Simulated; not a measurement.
# One shape, several levels: triplet CHCl3

We compute a comparison of 4 runs (U-revPBE/STO-3G, UBHLYP/STO-3G, UCAM-B3LYP/STO-3G, RPA@PBE/STO-3G) of triplet CHCl3. 

Program for the calculation: unnamed code.

59 further runs of the same task are left out: 7 that didn't finish, 52 set aside as unsound or not needed.

**1. The molecule**

The species is CHCl3 (5 atoms), meant as a triplet with charge 0. As SMILES of the parent species, `ClC(Cl)Cl`. Geometry: relaxed at PBE0-D4/def2-TZVP. That shape belongs to the parent species and isn't relaxed for this state.

Bond lengths: Cl1–C2 1.759 Å, C2–Cl3 1.759 Å, C2–Cl4 1.759 Å, C2–H5 1.085 Å. Angles: Cl1–C2–Cl3 111.2°, Cl1–C2–Cl4 111.2°, Cl3–C2–Cl4 111.1°, Cl1–C2–H5 107.7°, Cl3–C2–H5 107.7°, Cl4–C2–H5 107.7°.

**2. A single-point energy at U-revPBE/STO-3G (run 1)**

Input file molecule.yaml:

```yaml
crystal:
  periodic: [false, false, false]
  atoms:
    - {symbol: Cl, position_ang: [-0.671480, 0.393200, 1.545220]}
    - {symbol: C, position_ang: [0.050100, 0.086910, -0.029470]}
    - {symbol: Cl, position_ang: [1.233860, -1.211460, 0.056410]}
    - {symbol: Cl, position_ang: [-1.182490, -0.256800, -1.236530]}
    - {symbol: H, position_ang: [0.570000, 0.988150, -0.335650]}
basis:
  gaussian:
    orbitals: STO-3G
magnetization:
  spin_polarized: true
  initial_magnetization: 2
hamiltonian:
  xc: {name: revPBE}
accuracy: high
```

The run is started by

```sh
$ dft run molecule.yaml --threads 1 --pin off --max-ram 3480MiB --events-out events.jsonl --progress --plain --runs-dir runs
```

Output:

```text
Warning: RAYON_NUM_THREADS=1 ignored (pool sized by the plan → 1); use --threads N
Functional definition: revPBE
  name "revPBE"
  parameter kappa = 1.245
  parameter beta = 0.06672455060314922
  exchange = pbe_x(kappa = kappa, mu = beta*pi^2/3)
  correlation = pbe_c(beta = beta)
635 factors; integrals over basis functions are off by at most 1.9e-8 eV
mean field evaluation 1: about -38182.6844 eV, gradient 1.4e1 eV
mean field evaluation 2: about -38180.5006 eV, gradient 2.5e1 eV
mean field evaluation 4: about -38183.5374 eV, gradient 7.1e0 eV
mean field evaluation 8: about -38184.4651 eV, gradient 2.6e0 eV
mean field evaluation 16: about -38184.5429 eV, gradient 1.7e-8 eV
mean field evaluation 32: about -38181.8312 eV, gradient 7.6e0 eV
mean field evaluation 64: about -38184.2364 eV, gradient 1.7e-4 eV
mean field -38184.54294018 eV, -1403.2560706388 hartree, gradient 1.7e-8 eV, S^2 2.000684; 9 other end points of the search recorded, 0 dependent functions left out
reference -38184.54294237 eV, -1403.2560707194 hartree; 30, 28 occupied and 3, 5 virtual orbitals, 635 factors
Total energy: -38184.54294237 eV, -1403.2560707194 hartree
```

Wall time 8.4 s (1 thread of Arm Neoverse V2, shared host); peak memory 0.16 GiB.

**3. The energy at UBHLYP/STO-3G (run 2)**

Input file job.yaml:

```yaml
crystal:
  periodic: [false, false, false]
  atoms:
    - {symbol: Cl, position_ang: [-0.671480, 0.393200, 1.545220]}
    - {symbol: C, position_ang: [0.050100, 0.086910, -0.029470]}
    - {symbol: Cl, position_ang: [1.233860, -1.211460, 0.056410]}
    - {symbol: Cl, position_ang: [-1.182490, -0.256800, -1.236530]}
    - {symbol: H, position_ang: [0.570000, 0.988150, -0.335650]}
basis:
  gaussian:
    orbitals: STO-3G
magnetization:
  spin_polarized: true
  initial_magnetization: 2
hamiltonian:
  xc: {name: BHLYP}
accuracy: high
```

The run is started by

```sh
$ dft run job.yaml --threads 1 --pin off --max-ram 3480MiB --events-out events.jsonl --progress --plain --runs-dir runs
```

Output:

```text
Warning: RAYON_NUM_THREADS=1 ignored (pool sized by the plan → 1); use --threads N
Functional definition: BHLYP
  name "BHLYP"
  parameter a = 0.5
  exchange = (1 - a)*b88_x + a*exact_x
  correlation = lyp_c
635 factors; integrals over basis functions are off by at most 1.9e-8 eV
mean field evaluation 1: about -38188.3417 eV, gradient 1.8e1 eV
mean field evaluation 2: about -38189.2837 eV, gradient 1.6e1 eV
mean field evaluation 4: about -38191.0361 eV, gradient 2.9e-1 eV
mean field evaluation 8: about -38191.1549 eV, gradient 7.4e-3 eV
mean field evaluation 16: about -38191.5376 eV, gradient 8.8e-1 eV
mean field evaluation 32: about -38191.6632 eV, gradient 4.1e-7 eV
mean field -38191.66318018 eV, -1403.5177346325 hartree, gradient 1.9e-8 eV, S^2 2.003194; 6 other end points of the search recorded, 0 dependent functions left out
reference -38191.66319997 eV, -1403.5177353599 hartree; 30, 28 occupied and 3, 5 virtual orbitals, 635 factors
Total energy: -38191.66319997 eV, -1403.5177353599 hartree
```

It took 8.7 s on 1 thread of Arm Neoverse V2, shared host; peak memory 0.19 GiB.

Run 3 isn't shown in full; the table further down has it.

**4. A single-point energy at RPA@PBE/STO-3G (run 4)**

Input file input.yaml:

```yaml
crystal:
  periodic: [false, false, false]
  atoms:
    - {symbol: Cl, position_ang: [-0.671480, 0.393200, 1.545220]}
    - {symbol: C, position_ang: [0.050100, 0.086910, -0.029470]}
    - {symbol: Cl, position_ang: [1.233860, -1.211460, 0.056410]}
    - {symbol: Cl, position_ang: [-1.182490, -0.256800, -1.236530]}
    - {symbol: H, position_ang: [0.570000, 0.988150, -0.335650]}
basis:
  gaussian: {orbitals: STO-3G}
correlation: {method: rpa, frozen_orbitals: {C: 1, Cl: 5, H: 0}}
hamiltonian: {xc: {name: PBE}}
magnetization: {spin_polarized: true, initial_magnetization: 2}
accuracy: high
```

The run is started by

```sh
$ dft run input.yaml --threads 1 --pin off --max-ram 3480MiB --events-out events.jsonl --progress --plain --runs-dir runs
```

Output, shortened:

```text
Warning: RAYON_NUM_THREADS=1 ignored (pool sized by the plan → 1); use --threads N
Functional definition: PBE
  name "PBE"
[...]
635 factors; integrals over basis functions are off by at most 1.9e-8 eV
[...]
mean field -38173.76783044 eV, -1402.8600926594 hartree, gradient 2.0e-8 eV, S^2 2.000635; 11 other end points of the search recorded, 0 dependent functions left out
16 core orbitals not correlated: weight in the atoms' cores, before any rotation towards them, 1.000 or more for the frozen orbitals, at most 0.000 for the correlated occupied ones
reference -38132.29635481 eV, -1401.3360440404 hartree; 14, 12 occupied and 3, 5 virtual orbitals, 635 factors
Total energy: -38138.79051966 eV, -1401.5747001969 hartree
```

Wall time 14 s (1 thread of Arm Neoverse V2, shared host); peak memory 0.18 GiB.

**5. All runs side by side**

```
run              level  frozen core orbitals   energy (Eh)   ⟨S²⟩  wall time
  1    U-revPBE/STO-3G                     –  -1403.256071  2.001      8.4 s
  2      UBHLYP/STO-3G                     –  -1403.517735  2.003      8.7 s
  3  UCAM-B3LYP/STO-3G                     –  -1403.422551  2.003       32 s
  4     RPA@PBE/STO-3G                    16  -1401.574700  2.001       14 s
```

**6. Summary of results**

| quantity | value |
| --- | --- |
| run 4: total energy | -1401.57470 Eh |
| run 4: RPA correlation energy (valence) | -238.7 mEh |
| run 4: ⟨S²⟩ of the reference determinant | 2.001 |

Totals of different functionals can't be ranked against each other. In runs 1, 2, 3, 4 the basis is minimal, so the values are rough. All runs together took 63 s, the longest 32 s.
